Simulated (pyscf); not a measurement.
[HO–Nb(Cl)(Cl)–Cl]• (SMILES [OH][Nb]([Cl])([Cl])[Cl]) → O=Nb(Cl)(Cl)–Cl (SMILES [O]=[Nb]([Cl])([Cl])[Cl]) + H• (SMILES [H]) (bond scission; doublet surface; H–O broken, none formed). Structures and frequencies: ωB97X-D3(BJ)/def2-SVP in PySCF. Electronic energies in kJ/mol, without zero-point energy, from one minimum of the reactant; the descent from the saddle ends in a slightly lower one.

```
level                   barrier  reaction energy
----------------------  -------  ---------------
ωB97X-D3(BJ)/def2-TZVP        …           +172.4
PBE/def2-TZVP             148.2           +133.0
PBE0-D3(BJ)/def2-TZVP     192.7           +167.0
M06-2X/def2-TZVP          224.5           +187.0
ωB97M-D3(BJ)/def2-TZVP        …                …
HF/def2-TZVP              336.7           +226.1
```

Problem. Complete the blanks.

Solution. 
- ωB97X-D3(BJ)/def2-TZVP, barrier: 212.7
- ωB97M-D3(BJ)/def2-TZVP, barrier: 214.8
- ωB97M-D3(BJ)/def2-TZVP, reaction energy: +179.2

The functionals in the table span 76.3 kJ/mol in this barrier, from PBE to M06-2X. At the saddle there is also a short H–Nb contact that neither side keeps. One saddle was located; it need not be the lowest between these sides. Open-shell species with a d-block atom are treated with a single determinant here; other states, and whether the spin sits on metal or ligand, were not checked. Elements past Kr carry the def2 core potentials, without spin-orbit coupling.
